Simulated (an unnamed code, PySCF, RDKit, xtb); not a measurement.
# Si2NH2: a search for the lowest isomer, part 2 of 2

Given the formula Si2NH2 (odd number of electrons) and nothing else, which arrangement of the atoms is the most stable in the gas at 200 K, and what are its properties?

xtb, the unnamed code and PySCF; isolated molecules.

### 12 Density, orbitals and dipole (PBE0/def2-TZVPD)

The input, input.yaml:

```yaml
crystal:
  periodic: [false, false, false]
  atoms:
    - {symbol: "N", position_ang: [-1.038939, 0.307180, 0.367062]}
    - {symbol: Si, position_ang: [-2.401691, 0.826168, -0.270828]}
    - {symbol: Si, position_ang: [0.477309, -0.104548, 1.029169]}
    - {symbol: H, position_ang: [1.197719, -1.141666, 0.227287]}
    - {symbol: H, position_ang: [0.393432, -0.496684, 2.470279]}
basis:
  gaussian: {orbitals: def2-TZVPD}
magnetization: {spin_polarized: true, initial_magnetization: 1}
hamiltonian: {xc: {name: PBE0}}
output: {forces: true, orbitals: {seedname: orbitals}}
```

Run with:

```sh
dft run input.yaml --threads 1 --pin off --max-ram 2610MiB --events-out events.jsonl --progress --plain --runs-dir runs
```

Output, shortened:

```text
Warning: RAYON_NUM_THREADS=1 ignored (pool sized by the plan → 1); use --threads N
Functional definition: PBE0
  name "PBE0"
[...]
873 factors; their error is unknown
[...]
mean field -17269.10227178 eV, -634.6278030700 hartree, gradient 5.6e-5 eV, S^2 0.759429; 0 other end points of the search recorded, 0 dependent functions left out
[...]
reference -17269.10230078 eV, -634.6278041356 hartree; 19, 18 occupied and 122, 123 virtual orbitals, 873 factors
Total energy: -17269.10230078 eV, -634.6278041356 hartree
Atom 0 at    -1.038939     0.307180     0.367062 Å, force    -0.461871     0.147176    -0.207883 eV/Å
Atom 1 at    -2.401691     0.826168    -0.270828 Å, force     0.836387    -0.306695     0.388096 eV/Å
Atom 2 at     0.477309    -0.104548     1.029169 Å, force    -0.245602     0.094926    -0.115506 eV/Å
Atom 3 at     1.197719    -1.141666     0.227287 Å, force    -0.097718     0.058998     0.060434 eV/Å
Atom 4 at     0.393432    -0.496684     2.470279 Å, force    -0.031196     0.005596    -0.125140 eV/Å
Dipole moment:    -0.264418     0.089330    -0.120495 e Å
```

Run time: 12 s. Hardware: 1 thread of Intel Xeon at 2.50GHz (Skylake/Cascade Lake), shared host.

### 13 Frequencies after a tight-binding relaxation (GFN2-xTB)

The input, start.xyz:

```xyz
5
c671
N     -1.038939     0.307180     0.367062
Si    -2.401691     0.826168    -0.270828
Si     0.477309    -0.104548     1.029169
H      1.197719    -1.141666     0.227287
H      0.393432    -0.496684     2.470279
```

Run with:

```sh
xtb start.xyz --gfn 2 --ohess tight --uhf 1
```

Output, shortened:

```text
* xtb version 6.7.1
[...]
          :  # basis functions                  26          :
[...]
          :  # electrons                        15          :
[...]
          :  Hamiltonian                  GFN2-xTB          :
[...]
          :  net charge                          0          :
          :  unpaired electrons                  1          :
[...]
   *** convergence criteria satisfied after 17 iterations ***
[...]
   *** GEOMETRY OPTIMIZATION CONVERGED AFTER 13 ITERATIONS ***
[...]
   *** convergence criteria satisfied after 3 iterations ***
[...]
         ::                     SUMMARY                     ::
         :::::::::::::::::::::::::::::::::::::::::::::::::::::
         :: total energy              -7.340046915614 Eh    ::
         :: gradient norm              0.000132378523 Eh/a0 ::
         :: HOMO-LUMO gap              0.600143967553 eV    ::
         ::.................................................::
         :: SCC energy                -7.418924428921 Eh    ::
         :: -> isotropic ES            0.016854414037 Eh    ::
         :: -> anisotropic ES          0.006576227705 Eh    ::
         :: -> anisotropic XC         -0.004855642530 Eh    ::
         :: -> dispersion             -0.003518897365 Eh    ::
         :: repulsion energy           0.078877513307 Eh    ::
         :: add. restraining           0.000000000000 Eh    ::
         :: total charge              -0.000000000008 e     ::
         :::::::::::::::::::::::::::::::::::::::::::::::::::::
[...]
         8        1.0000           -0.2196628              -5.9773 (HOMO)
         9        0.0000           -0.1976079              -5.3772 (LUMO)
[...]
     #   Z          covCN         q      C6AA      α(0)
     1   7 N        1.644    -0.396    30.929     8.202
     2  14 Si       0.846     0.288   229.823    32.945
     3  14 Si       2.688     0.341   182.173    29.642
     4   1 H        0.921    -0.116     6.173     3.886
     5   1 H        0.921    -0.116     6.173     3.886
[...]
          | TOTAL ENERGY               -7.340046915614 Eh   |
          | TOTAL ENTHALPY             -7.314869836621 Eh   |
          | TOTAL FREE ENERGY          -7.348031450875 Eh   |
          | GRADIENT NORM               0.000132451631 Eh/α |
[...]
```

### 14 Electronic excitations (TD-PBE0/def2-SVPD)

The input, calc.py:

```python
from pyscf import gto, dft, tdscf

mol = gto.M(
    atom=[
    ('N', (-1.038939, 0.307180, 0.367062)),
    ('Si', (-2.401691, 0.826168, -0.270828)),
    ('Si', (0.477309, -0.104548, 1.029169)),
    ('H', (1.197719, -1.141666, 0.227287)),
    ('H', (0.393432, -0.496684, 2.470279)),
],
    verbose=3,
    max_memory=1860,
    basis='def2-svpd',
    spin=1,
    charge=0,
)

mf = dft.UKS(mol, xc='pbe0')
mf = mf.density_fit(auxbasis='def2-universal-jkfit')
mf.max_cycle = 100
mf.grids.level = 2
mf.kernel()
if not mf.converged:
    mf = mf.newton().run(mf.mo_coeff, mf.mo_occ)

e_tot = mf.e_tot
print('E(%s) = %.9f' % ('PBE0', e_tot))

td = mf.TDA()
td.nstates = 5
td.kernel()
td.analyze()
roots = td.e * 27.211386
osc = td.oscillator_strength()
print('state   eV      nm      f')
for i, (w, f) in enumerate(zip(roots, osc), 1):
    print('%3d %9.4f %8.1f %9.5f' % (i, w, 1239.842 / w, f))
```

Run with:

```sh
OMP_NUM_THREADS=1 python calc.py
```

Output:

```text
WARN: HOMO -0.157280015227236 >= LUMO -0.157280015227236

converged SCF energy = -634.364781870649  <S^2> = 0.75917237  2S+1 = 2.0091514
E(PBE0) = -634.364781871
Excitation energies (eV)
[2.34388637 2.68212106 3.99727161 4.11035482 4.13768019]

** Excitation energies and oscillator strengths **
state   eV      nm      f
  1    2.3439    529.0   0.00095
  2    2.6821    462.3   0.10058
  3    3.9973    310.2   0.00099
  4    4.1104    301.6   0.00043
  5    4.1377    299.6   0.00000
```

The roots found:

```csv
excited state,energy (eV),strength
1,2.344,0.0009
2,2.682,0.1006
3,3.997,0.0010
4,4.110,0.0004
5,4.138,0.0000
```

### 15 The cation at the same geometry (PBE0/def2-TZVPD)

The input, input.yaml:

```yaml
crystal:
  periodic: [false, false, false]
  atoms:
    - {symbol: N, position_ang: [-1.038939, 0.307180, 0.367062]}
    - {symbol: Si, position_ang: [-2.401691, 0.826168, -0.270828]}
    - {symbol: Si, position_ang: [0.477309, -0.104548, 1.029169]}
    - {symbol: H, position_ang: [1.197719, -1.141666, 0.227287]}
    - {symbol: H, position_ang: [0.393432, -0.496684, 2.470279]}
basis:
  gaussian: {orbitals: def2-TZVPD}
magnetization: {spin_polarized: false}
total_charge: 1
hamiltonian: {xc: {name: PBE0}}
```

Run with:

```sh
dft run input.yaml --threads 1 --pin off --max-ram 2610MiB --events-out events.jsonl --progress --plain --runs-dir runs
```

Output:

```text
Warning: RAYON_NUM_THREADS=1 ignored (pool sized by the plan → 1); use --threads N
[... 2 set-up lines as earlier in the session ...]
  parameter a = 0.25
  parameter kappa = 0.804
  parameter beta = 0.06672455060314922
  exchange = (1 - a)*pbe_x(kappa = kappa, mu = beta*pi^2/3) + a*exact_x
  correlation = pbe_c(beta = beta)
873 factors; their error is unknown
mean field evaluation 1: about -17239.2822 eV, gradient 1.1e2 eV
mean field evaluation 2: about -17126.2532 eV, gradient 1.7e2 eV
mean field evaluation 4: about -17261.1780 eV, gradient 1.4e1 eV
mean field evaluation 8: about -17261.6347 eV, gradient 4.8e-2 eV
mean field -17261.64903165 eV, -634.3539015471 hartree, gradient 6.6e-5 eV, S^2 0.000000; 0 other end points of the search recorded, 0 dependent functions left out
reference -17261.64905930 eV, -634.3539025631 hartree; 18, 18 occupied and 123, 123 virtual orbitals, 873 factors
Total energy: -17261.64905930 eV, -634.3539025631 hartree
```

It took 5.7 s on 1 thread of Intel Xeon at 2.50GHz (Skylake/Cascade Lake), shared host.

Difference from the parent: 7.45 eV. Only this spin of the product was run; a higher spin can lie lower.

### 16 The anion at the same geometry (PBE0/def2-TZVPD)

The input, input.yaml:

```yaml
crystal:
  periodic: [false, false, false]
  atoms:
    - {symbol: "N", position_ang: [-1.038939, 0.307180, 0.367062]}
    - {symbol: Si, position_ang: [-2.401691, 0.826168, -0.270828]}
    - {symbol: Si, position_ang: [0.477309, -0.104548, 1.029169]}
    - {symbol: H, position_ang: [1.197719, -1.141666, 0.227287]}
    - {symbol: H, position_ang: [0.393432, -0.496684, 2.470279]}
basis:
  gaussian:
    orbitals: def2-TZVPD
total_charge: -1
hamiltonian:
  xc: {name: PBE0}
scf:
  lower_state_search: off
```

Run with:

```sh
dft run input.yaml --threads 1 --pin off --max-ram 2610MiB --events-out events.jsonl --progress --plain --runs-dir runs
```

Output, shortened:

```text
Warning: RAYON_NUM_THREADS=1 ignored (pool sized by the plan → 1); use --threads N
[... 2 set-up lines as earlier in the session ...]
[...]
873 factors; their error is unknown
[...]
mean field -17269.88700143 eV, -634.6566413527 hartree, gradient 1.4e-6 eV, S^2 0.000000; 0 other end points of the search recorded, 0 dependent functions left out
reference -17269.88703367 eV, -634.6566425375 hartree; 19, 19 occupied and 122, 122 virtual orbitals, 873 factors
Total energy: -17269.88703367 eV, -634.6566425375 hartree
Checks for a lower state left out: stability, starts, cluster_reference, orbital_swaps, neighbouring_geometries, increment
```

Wall time 4.2 s (1 thread of Intel Xeon at 2.50GHz (Skylake/Cascade Lake), shared host).

Parent less the species with the added electron: 0.78 eV.

### 17 The quartet at the same geometry (PBE0/def2-TZVPD)

The input, input.yaml:

```yaml
crystal:
  periodic: [false, false, false]
  atoms:
    - {symbol: N, position_ang: [-1.038939, 0.307180, 0.367062]}
    - {symbol: Si, position_ang: [-2.401691, 0.826168, -0.270828]}
    - {symbol: Si, position_ang: [0.477309, -0.104548, 1.029169]}
    - {symbol: H, position_ang: [1.197719, -1.141666, 0.227287]}
    - {symbol: H, position_ang: [0.393432, -0.496684, 2.470279]}
basis:
  gaussian:
    orbitals: def2-TZVPD
magnetization:
  spin_polarized: true
  initial_magnetization: 3
hamiltonian:
  xc: pbe0
```

Run with:

```sh
dft run input.yaml --threads 1 --pin off --max-ram 2610MiB --events-out events.jsonl --progress --plain --runs-dir runs
```

Output, shortened:

```text
Warning: RAYON_NUM_THREADS=1 ignored (pool sized by the plan → 1); use --threads N
[... 7 set-up lines as earlier in the session ...]
873 factors; their error is unknown
mean field evaluation 1: about -17253.8363 eV, gradient 5.1e1 eV
mean field evaluation 2: about -17166.7413 eV, gradient 1.1e2 eV
mean field evaluation 4: about -17264.6279 eV, gradient 8.0e0 eV
mean field evaluation 8: about -17265.0792 eV, gradient 2.0e-1 eV
mean field evaluation 16: about -17265.0953 eV, gradient 2.4e-3 eV
mean field evaluation 32: about -17265.0953 eV, gradient 1.3e-5 eV
mean field evaluation 64: about -17264.9558 eV, gradient 4.3e0 eV
mean field -17265.24718937 eV, -634.4861314045 hartree, gradient 2.0e-6 eV, S^2 3.765978; 12 other end points of the search recorded, 0 dependent functions left out
reference -17265.24721919 eV, -634.4861325004 hartree; 20, 17 occupied and 121, 124 virtual orbitals, 873 factors
Total energy: -17265.24721919 eV, -634.4861325004 hartree
```

Run time: 64 s. Hardware: 1 thread of Intel Xeon at 2.50GHz (Skylake/Cascade Lake), shared host.

It lies 3.86 eV above the doublet.

### 18 Stability of the SCF solution (PBE0/def2-SVP)

The input, geometry.xyz:

```xyz
5
H2NSi2
N     -1.038939     0.307180     0.367062
Si    -2.401691     0.826168    -0.270828
Si     0.477309    -0.104548     1.029169
H      1.197719    -1.141666     0.227287
H      0.393432    -0.496684     2.470279
```

The input, job.py:

```python
from pyscf import gto, dft

mol = gto.M(
    atom='geometry.xyz',
    verbose=3,
    max_memory=1860,
    basis='def2-svp',
    spin=1,
)

mf = dft.UKS(mol, xc='pbe0')
mf = mf.density_fit(auxbasis='def2-universal-jkfit')
mf.max_cycle = 100
mf.grids.level = 3
mf.kernel()
if not mf.converged:
    mf = mf.newton().run(mf.mo_coeff, mf.mo_occ)

etot = mf.e_tot
print('Final energy', etot)
mo_i, mo_e, stable_i, stable_e = mf.stability(internal=True, external=True, return_status=True)
print('stable: internal', stable_i, 'external', stable_e)
```

Run with:

```sh
OMP_NUM_THREADS=1 python job.py
```

Output:

```text
WARN: HOMO -0.156719571216539 >= LUMO -0.156719571216539

converged SCF energy = -634.358287925231  <S^2> = 0.75919936  2S+1 = 2.0091783
Final energy -634.3582879252314
<class 'pyscf.df.df_jk.DFUKS'> wavefunction is stable in the internal stability analysis
<class 'pyscf.df.df_jk.DFUKS'> wavefunction is stable in the real -> complex stability analysis
<class 'pyscf.df.df_jk.DFUKS'> wavefunction has an UHF/UKS -> GHF/GKS instability
stable: internal True external False
```

The stability test raises a flag; for an open shell a flag towards a general spinor solution can be the free rotation of the spin.

### 19 Outcome

The summary covers parts 1 to 2.

| quantity | value |
| --- | --- |
| lowest structure found | [Si]=N[SiH2], doublet, Cs |
| next finalist | [NH]1[Si][SiH]1 ‡, doublet, 16.9 kcal/mol higher in G |
| share at equilibrium, among the finalists | 100.0 % |
| funnel | 32 starts, 14 minima at GFN2-xTB, 10 screening runs, 3 relaxed, 3 ranked |
| harmonic wavenumbers, lowest and highest (r2SCAN-D4/def2-SVP) | 175 and 2208 cm⁻¹ |
| rotational constants, same geometry | 4.506, 0.1034, 0.1019 cm⁻¹ |
| dipole moment (PBE0/def2-TZVPD) | 1.46 D |
| HOMO energy (highest over α and β) (PBE0/def2-TZVPD) | -5.45 eV |
| LUMO energy (lowest over α and β) (PBE0/def2-TZVPD) | -2.35 eV |
| lowest excitation (TD-PBE0/def2-SVPD) | 2.34 eV (f = 0.001) |
| strongest of the states computed, same level | 2.68 eV (f = 0.101) |
| vertical ionisation energy (to the singlet cation) | 7.45 eV |
| vertical electron affinity | 0.78 eV |
| vertical quartet less doublet | +3.86 eV |

What this shows: The lowest structure found is `[Si]=N[SiH2]`. The margin of 16.9 kcal/mol over the next finalist is beyond the usual error of the last level; it says nothing of structures that weren't ranked. r2SCAN-D4/def2-SVP, relaxed, HF/def2-TZVP and MP2/def2-TZVP already put its bonding pattern lowest among the structures in one piece. A large T1 diagnostic among the finalists warns that one reference determinant may not suffice. It concerns: the finalist [H]1[Si][NH][Si]1 ‡ (doublet). The stability test raises a flag; for an open shell a flag towards a general spinor solution can be the free rotation of the spin. The search is not exhaustive (a finite list of starts, one conformer a finalist), so a lower isomer can't be ruled out.

‡ marks the bonded skeleton alone, with all bonds drawn single: no Lewis structure was assigned that passes a check against the bond lengths.
